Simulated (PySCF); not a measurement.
PySCF input (HF/def2-TZVPD):

```python
from pyscf import gto, scf, dft

mol = gto.M(
    atom='''
    C     0.00340085    0.10411341    0.84463058
    C    -0.00316901    0.02839917   -0.68472531
    H    -0.87168362   -0.45775013    1.22954120
    H     0.88597729   -0.45133029    1.22167274
    H    -0.00176189   -0.97997600   -1.19312952
    H    -0.88238004    0.54379300   -1.10483906
    H     0.86845721    0.55018792   -1.11267697
    ''',
    basis='def2-tzvpd',
    charge=-1,
    spin=0,
    verbose=4,
)

mf = scf.RHF(mol).density_fit(auxbasis='def2-universal-jkfit')
mf.conv_tol = 1e-9
mf.max_cycle = 100
mf.max_memory = 1500
mf.kernel()
if not mf.converged:
    mf = mf.newton()
    mf.kernel(mf.make_rdm1())
mf.analyze()
```

End of the output:

```
Extra cycle  E= -78.5601627681716  delta_E= -2.98e-11  |g|= 2.61e-06  |ddm|= 0.000194
converged SCF energy = -78.5601627681716
**** SCF Summaries ****
Total Energy =                         -78.560162768171551
Nuclear Repulsion Energy =              36.329969254377758
One-electron Energy =                 -180.927248867461628
Two-electron Energy =                   66.037116844912319
Two-electron Coulomb Energy =           78.297578930015163
DFT Exchange-Correlation Energy =      -12.260462085102844
HOMO-LUMO gap [eV] =                     6.737571520987855
**** MO energy ****
MO #1   energy= -11.0055057904929  occ= 2
MO #2   energy= -10.9272869667241  occ= 2
MO #3   energy= -0.755886906997095 occ= 2
MO #4   energy= -0.559932527009575 occ= 2
MO #5   energy= -0.351829149588246 occ= 2
MO #6   energy= -0.329949132020015 occ= 2
MO #7   energy= -0.24939563367678  occ= 2
MO #8   energy= -0.225303402850418 occ= 2
MO #9   energy= -0.0214119285748353 occ= 2
MO #10  energy= 0.22618925998777   occ= 0
MO #11  energy= 0.258199808972282  occ= 0
MO #12  energy= 0.304043902223608  occ= 0
MO #13  energy= 0.304827680089778  occ= 0
MO #14  energy= 0.331238530459473  occ= 0
MO #15  energy= 0.359271528093684  occ= 0
MO #16  energy= 0.367967957301751  occ= 0
MO #17  energy= 0.38544089276997   occ= 0
MO #18  energy= 0.395295426519625  occ= 0
MO #19  energy= 0.419365582509103  occ= 0
MO #20  energy= 0.432227094152051  occ= 0
MO #21  energy= 0.442489706129353  occ= 0
MO #22  energy= 0.46763844994115   occ= 0
MO #23  energy= 0.481955391621823  occ= 0
MO #24  energy= 0.486390683726242  occ= 0
MO #25  energy= 0.511260062262163  occ= 0
MO #26  energy= 0.535881624178662  occ= 0
MO #27  energy= 0.558273642853568  occ= 0
MO #28  energy= 0.572752326044086  occ= 0
MO #29  energy= 0.582957644597399  occ= 0
MO #30  energy= 0.591405038619621  occ= 0
MO #31  energy= 0.591738089414054  occ= 0
MO #32  energy= 0.615083539877912  occ= 0
MO #33  energy= 0.622560297712302  occ= 0
MO #34  energy= 0.632099965856049  occ= 0
MO #35  energy= 0.645824495346453  occ= 0
MO #36  energy= 0.646473741751619  occ= 0
MO #37  energy= 0.679352002335927  occ= 0
MO #38  energy= 0.687130220639139  occ= 0
MO #39  energy= 0.695110565387346  occ= 0
MO #40  energy= 0.699176460975016  occ= 0
MO #41  energy= 0.720663451521977  occ= 0
MO #42  energy= 0.731119377279847  occ= 0
MO #43  energy= 0.803582935170034  occ= 0
MO #44  energy= 0.843258592433489  occ= 0
MO #45  energy= 0.888404639076959  occ= 0
MO #46  energy= 0.905322713575014  occ= 0
MO #47  energy= 0.964744208190467  occ= 0
MO #48  energy= 0.988774070938688  occ= 0
MO #49  energy= 1.00081149492275   occ= 0
MO #50  energy= 1.02771347598951   occ= 0
MO #51  energy= 1.06669862414822   occ= 0
MO #52  energy= 1.0674396878979    occ= 0
MO #53  energy= 1.09466046702113   occ= 0
MO #54  energy= 1.13758471503955   occ= 0
MO #55  energy= 1.1559056281447    occ= 0
MO #56  energy= 1.30060434492979   occ= 0
MO #57  energy= 1.31969022261533   occ= 0
MO #58  energy= 1.35910524435961   occ= 0
MO #59  energy= 1.3979231784747    occ= 0
MO #60  energy= 1.53836278770422   occ= 0
MO #61  energy= 1.58184877418372   occ= 0
MO #62  energy= 1.6083287789915    occ= 0
MO #63  energy= 1.62908623535625   occ= 0
MO #64  energy= 1.63940900946383   occ= 0
MO #65  energy= 1.78492398264627   occ= 0
MO #66  energy= 2.10969118739967   occ= 0
MO #67  energy= 2.20496009177444   occ= 0
MO #68  energy= 2.22263743621352   occ= 0
MO #69  energy= 2.23506891113535   occ= 0
MO #70  energy= 2.27732171699597   occ= 0
MO #71  energy= 2.28280782465061   occ= 0
MO #72  energy= 2.29801559171198   occ= 0
MO #73  energy= 2.3326087271324    occ= 0
MO #74  energy= 2.36364286379931   occ= 0
MO #75  energy= 2.46023153421134   occ= 0
MO #76  energy= 2.48545820812656   occ= 0
MO #77  energy= 2.50225522183503   occ= 0
MO #78  energy= 2.59262485454832   occ= 0
MO #79  energy= 2.66011768721662   occ= 0
MO #80  energy= 2.72913965794289   occ= 0
MO #81  energy= 2.83361484682171   occ= 0
MO #82  energy= 2.96518627053899   occ= 0
MO #83  energy= 2.96866435525227   occ= 0
MO #84  energy= 2.99124120318905   occ= 0
MO #85  energy= 3.06227709453676   occ= 0
MO #86  energy= 3.07598240122639   occ= 0
MO #87  energy= 3.1376165149597    occ= 0
MO #88  energy= 3.14023397324422   occ= 0
MO #89  energy= 3.20295414315491   occ= 0
MO #90  energy= 3.27514683976148   occ= 0
MO #91  energy= 3.28855456766795   occ= 0
MO #92  energy= 3.40619938174503   occ= 0
MO #93  energy= 3.42416855242257   occ= 0
MO #94  energy= 3.44347684657989   occ= 0
MO #95  energy= 3.60220149893875   occ= 0
MO #96  energy= 3.65751842403197   occ= 0
MO #97  energy= 3.7570208500917    occ= 0
MO #98  energy= 3.76387952173772   occ= 0
MO #99  energy= 3.7888889935988    occ= 0
MO #100 energy= 3.83057418396339   occ= 0
MO #101 energy= 3.89757252837993   occ= 0
MO #102 energy= 3.91230580923192   occ= 0
MO #103 energy= 3.93337442111285   occ= 0
MO #104 energy= 4.05708030572083   occ= 0
MO #105 energy= 4.16013592652726   occ= 0
MO #106 energy= 4.20154360911533   occ= 0
MO #107 energy= 4.26024988719877   occ= 0
MO #108 energy= 4.39668111621438   occ= 0
MO #109 energy= 4.56294025203437   occ= 0
MO #110 energy= 4.59071513210527   occ= 0
MO #111 energy= 4.66387420125784   occ= 0
MO #112 energy= 4.83259457516717   occ= 0
MO #113 energy= 4.95390779218096   occ= 0
MO #114 energy= 4.9823546960317    occ= 0
MO #115 energy= 5.13365109702372   occ= 0
MO #116 energy= 5.23301448013493   occ= 0
MO #117 energy= 5.45631325435343   occ= 0
MO #118 energy= 23.600604786715    occ= 0
MO #119 energy= 23.7205125645249   occ= 0
 ** Mulliken pop on meta-lowdin orthogonal AOs  **
 ** Mulliken pop  **
pop of  0 C 1s            1.99999
pop of  0 C 2s            1.18214
pop of  0 C 3s            0.01036
pop of  0 C 4s            0.00311
pop of  0 C 5s            0.00264
pop of  0 C 6s            0.00145
pop of  0 C 2px           0.99711
pop of  0 C 2py           1.53492
pop of  0 C 2pz           0.96550
pop of  0 C 3px           0.00130
pop of  0 C 3py           0.03532
pop of  0 C 3pz           0.00592
pop of  0 C 4px           0.00035
pop of  0 C 4py           0.00407
pop of  0 C 4pz           0.00109
pop of  0 C 3dxy          0.00278
pop of  0 C 3dyz          0.00095
pop of  0 C 3dz^2         0.00279
pop of  0 C 3dxz          0.00005
pop of  0 C 3dx2-y2       0.00040
pop of  0 C 4dxy          0.00006
pop of  0 C 4dyz          0.00240
pop of  0 C 4dz^2         0.00013
pop of  0 C 4dxz          0.00031
pop of  0 C 4dx2-y2       0.00032
pop of  0 C 5dxy          0.00003
pop of  0 C 5dyz          0.00562
pop of  0 C 5dz^2         0.00002
pop of  0 C 5dxz          0.00016
pop of  0 C 5dx2-y2       0.00099
pop of  0 C 4f-3          0.00046
pop of  0 C 4f-2          0.00004
pop of  0 C 4f-1          0.00009
pop of  0 C 4f+0          0.00062
pop of  0 C 4f+1          0.00004
pop of  0 C 4f+2          0.00019
pop of  0 C 4f+3          0.00003
pop of  1 C 1s            1.99999
pop of  1 C 2s            1.03479
pop of  1 C 3s            0.00285
pop of  1 C 4s            0.00239
pop of  1 C 5s            0.00178
pop of  1 C 6s            0.00118
pop of  1 C 2px           1.05617
pop of  1 C 2py           1.03629
pop of  1 C 2pz           1.08545
pop of  1 C 3px           0.00102
pop of  1 C 3py           0.00296
pop of  1 C 3pz           0.00120
pop of  1 C 4px           0.00010
pop of  1 C 4py           0.00056
pop of  1 C 4pz           0.00031
pop of  1 C 3dxy          0.00086
pop of  1 C 3dyz          0.00593
pop of  1 C 3dz^2         0.00127
pop of  1 C 3dxz          0.00184
pop of  1 C 3dx2-y2       0.00080
pop of  1 C 4dxy          0.00040
pop of  1 C 4dyz          0.00412
pop of  1 C 4dz^2         0.00045
pop of  1 C 4dxz          0.00001
pop of  1 C 4dx2-y2       0.00020
pop of  1 C 5dxy          0.00010
pop of  1 C 5dyz          0.01438
pop of  1 C 5dz^2         0.00049
pop of  1 C 5dxz          0.00017
pop of  1 C 5dx2-y2       0.00067
pop of  1 C 4f-3          0.00084
pop of  1 C 4f-2          0.00010
pop of  1 C 4f-1          0.00014
pop of  1 C 4f+0          0.00119
pop of  1 C 4f+1          0.00004
pop of  1 C 4f+2          0.00009
pop of  1 C 4f+3          0.00000
pop of  2 H 1s            0.98869
pop of  2 H 2s            0.00301
pop of  2 H 3s            0.00096
pop of  2 H 2px           0.00032
pop of  2 H 2py           0.01181
pop of  2 H 2pz           0.00100
pop of  2 H 3px           0.00071
pop of  2 H 3py           0.01544
pop of  2 H 3pz           0.00124
pop of  3 H 1s            0.98869
pop of  3 H 2s            0.00301
pop of  3 H 3s            0.00096
pop of  3 H 2px           0.00033
pop of  3 H 2py           0.01180
pop of  3 H 2pz           0.00100
pop of  3 H 3px           0.00073
pop of  3 H 3py           0.01542
pop of  3 H 3pz           0.00124
pop of  4 H 1s            1.00208
pop of  4 H 2s            0.00222
pop of  4 H 3s            0.00158
pop of  4 H 2px           0.00007
pop of  4 H 2py           0.00084
pop of  4 H 2pz           0.00136
pop of  4 H 3px           0.00020
pop of  4 H 3py           0.00052
pop of  4 H 3pz           0.00195
pop of  5 H 1s            0.94980
pop of  5 H 2s            0.00356
pop of  5 H 3s            0.00132
pop of  5 H 2px           0.00058
pop of  5 H 2py           0.00046
pop of  5 H 2pz           0.00063
pop of  5 H 3px           0.00048
pop of  5 H 3py           0.00073
pop of  5 H 3pz           0.00140
pop of  6 H 1s            0.94980
pop of  6 H 2s            0.00356
pop of  6 H 3s            0.00132
pop of  6 H 2px           0.00058
pop of  6 H 2py           0.00047
pop of  6 H 2pz           0.00063
pop of  6 H 3px           0.00047
pop of  6 H 3py           0.00073
pop of  6 H 3pz           0.00141
 ** Mulliken atomic charges  **
charge of    0C =     -0.76373
charge of    1C =     -0.26115
charge of    2H =     -0.02318
charge of    3H =     -0.02318
charge of    4H =     -0.01082
charge of    5H =      0.04103
charge of    6H =      0.04103

WARN: System has nonzero charge -1; the dipole moment is origin-dependent.
Location of origin: [0. 0. 0.]

Dipole moment(X, Y, Z, Debye): -0.00942, -1.76091, -3.54141
```
